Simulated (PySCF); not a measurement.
Cartesian coordinates in Å; atom numbers follow the order of the lines, from 1:
```xyz
10

C     2.0219    0.4078   -0.0109
C     0.8183   -0.0868   -0.1331
C    -0.3944   -0.5672   -0.2543
C    -1.6147    0.1146    0.2803
F    -2.3249   -0.7350    1.0921
H     2.4354    1.0947   -0.7570
H     2.6563    0.1453    0.8423
H    -0.5504   -1.5132   -0.7887
H    -2.2768    0.4174   -0.5511
H    -1.3383    1.0158    0.8513
```

PySCF calculation with PBE0-D3(BJ)/def2-SVP structure, σ from GIAO-HF/pcSseg-2 and J couplings at B3LYP/pcJ-1 (spin–dipole term only in couplings to heteroatoms); gas phase, averaged over atoms made equivalent by symmetry, fast rotation or ring inversion, one conformer, no relativistic terms.

Referencing at the same level of theory: TMS for 1H.

The spectrum was simulated from the full spin Hamiltonian at 300 MHz with 1.2 Hz Lorentzian lines, from shifts rounded to 0.01 ppm and J to 0.1 Hz, couplings under 1 Hz left out.

Problem. List the maxima of its 1H spectrum with integrals.

Solution. 
Maxima in ppm (height), grouped by integral:
1H: 5.671 (10), 5.642 (39), 5.614 (68), 5.589 (71), 5.586 (62), 5.560 (47), 5.532 (14)
2H: 5.126 (48), 5.117 (96), 5.107 (56), 5.098 (48), 5.089 (89), 5.080 (92), 5.071 (100), 5.062 (57), 5.052 (48), 5.043 (86), 5.033 (46)
1H: 4.664 (52), 4.654 (96), 4.645 (51), 4.635 (52), 4.625 (90), 4.616 (45)
1H: 4.484 (52), 4.474 (96), 4.465 (51), 4.455 (52), 4.445 (91), 4.436 (46)

Problem. Summarise it as multiplets with assignments.

Solution. 1H NMR (300 MHz, computed): δ 5.60 (quint of d, J = 8.6, 7.4 Hz, 1H, H8), 5.08 (ddt, J = 13.8, 8.5, 2.8 Hz, 2H, H6/H7), 4.55 (ddt, J = 54.0, 8.7, 2.8 Hz, 2H, H9/H10). These are first-order names; overlap and second-order distortion can hide them in the list.

Multiplet labels drop couplings under 1 Hz and merge nearly equal ones. Unscaled 3J(H,H) at this level run about 10 % above measured values. Couplings across =CH–CH2 type bonds come from one rotamer and its mirror image, and can be 1–2 Hz further off. Vicinal couplings across rotatable single bonds and in flexible rings belong to the one computed conformer; a conformer average would change them.

Wall time of the runs with 10 atoms in the input: HF/pcSseg-2 NMR shielding, 12 s; B3LYP/pcJ-1 indirect spin-spin coupling, 16 s. They ran on one thread (processor not recorded). Each time covers all that its run computed.
